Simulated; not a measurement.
`CC(C)(F)Cl` → 3 C• + Cl• + F• + 6 H•  (atomization)

Computed with an electronic-structure code on PBE0-D4/def2-TZVP structures; ΔE is electronic, products minus reactants. CCSD(T)/CBS is the MP2 limit (def2-TZVPP, def2-QZVPP) plus CCSD(T) − MP2 in def2-TZVPP, frozen cores. This one scheme is used for every species, atoms too. For atomizations the MP2-based limit and the directly extrapolated one differ by several kJ/mol either way, and by 10 to 25 for some Ge, Se and Sn compounds, so smaller differences from it don't rank the levels. Functionals use def2-TZVPP. No spin–orbit coupling; open shells (•) take unrestricted orbitals. Spin–orbit coupling would lower the free atoms: a little for C, Cl, F.

```
     species  PBE0 energy (Eh)
`CC(C)(F)Cl`        -677.69747
          C•         -37.80537
         Cl•        -459.99743
          F•         -99.67617
          H•          -0.50104
```

Problem. Work out ΔE.

Solution. ΔE = 6 × (-0.50104) + 3 × (-37.80537) + (-459.99743) + (-99.67617) − (-677.69747) = 1.60152 Eh = +1005.0 kcal/mol. CCSD(T)/CBS gives +1002.2 kcal/mol.

Problem. What do rigid-rotor, harmonic-oscillator terms from PBE0-D4/def2-TZVP frequencies (298.15 K, 1 bar) make of the CCSD(T)/CBS value? (Estimate.)

Solution. The program gave: ΔZPE = -54.2 kcal/mol, ΔH = +959.9 kcal/mol, ΔS = 1174 J/(mol·K), ΔG = +876.3 kcal/mol. Open shells count their whole term as degenerate.

Largest T1 diagnostic among the species: 0.010.

From r2SCAN to r2SCAN0 (25 % exact exchange), in def2-TZVPP and without D4, ΔE moves by −14.2 kcal/mol: exact exchange takes away binding that semilocal exchange gives to molecules. In def2-TZVPP, CCSD(T) changes the Hartree–Fock value by +237.7 kcal/mol (the triples alone add +14.7 kcal/mol) and MP2 changes it by +255.4 kcal/mol; breaking electron pairs costs correlation energy, which Hartree–Fock lacks.

Wall times of runs on species here (11 atoms): PBE0-D4/def2-TZVPP single point, 2.9 s; PBE0-D4/def2-TZVP relaxation, 21 s; MP2/def2-QZVPP single point, 23 s; PBE0-D4/def2-TZVP vibrational analysis, 2.4 min; CCSD(T)/def2-TZVPP single point, 2.8 min. They ran on 4 threads of Arm Neoverse V1. The hosts were shared, and the program was a development build.
